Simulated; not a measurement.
Input file:

```yaml
crystal:
  periodic: [false, false, false]
  atoms:
    - {symbol: Ge, position_ang: [0.000000, 0.141008, 0.241002]}
    - {symbol: N, position_ang: [0.000000, -0.675005, -1.264907]}
    - {symbol: H, position_ang: [0.000000, 0.894213, 1.631003]}
    - {symbol: H, position_ang: [0.000000, -1.676210, -1.421865]}
basis:
  gaussian: {orbitals: def2-SVP}
magnetization: {spin_polarized: false, initial_magnetization: 1}
correlation: {method: sc_nevpt2, electrons: outside_noble_gas, active_space: {window: {electrons: 1, orbitals: 2}, states: [{multiplicity: 2, weights: [0.5, 1, 1]}]}}
accuracy: high
```

```sh
$ dft run in.yaml --threads 1 --pin off --events-out ev --progress --plain --max-ram 2393MiB
```

Output:

```
1071 factors; integrals over basis functions are off by at most 4.4e-9 eV
mean field evaluation 1: about -57969.3294 eV, gradient 4.0e1 eV
mean field evaluation 2: about -57969.3641 eV, gradient 4.0e1 eV
mean field evaluation 4: about -57973.9037 eV, gradient 3.3e0 eV
mean field evaluation 8: about -57974.1981 eV, gradient 6.2e-1 eV
mean field evaluation 16: about -57974.2163 eV, gradient 2.3e-7 eV
mean field evaluation 32: about -57974.2163 eV, gradient 4.8e-3 eV
mean field evaluation 64: about -57973.3398 eV, gradient 9.0e-1 eV
mean field evaluation 96: about -57973.7132 eV, gradient 7.2e0 eV
mean field evaluation 128: about -57973.2501 eV, gradient 3.5e-1 eV
mean field -57974.21629314 eV, -2130.5131524377 hartree, gradient 2.9e-8 eV, S^2 0.750000; 12 other end points of the search recorded, 0 dependent functions left out
reference -57974.21629314 eV, -2130.5131524377 hartree; 21, 20 occupied and 35, 36 virtual orbitals, 1071 factors
Error: 3 states are sought, and the space of determinants holds 2 states of this symmetry and spin
```

The run gave no result to rely on (stopped by an error).

Ran on 1 thread of Arm Neoverse V2, shared host: 3.6 s wall, 0.21 GiB peak host memory.
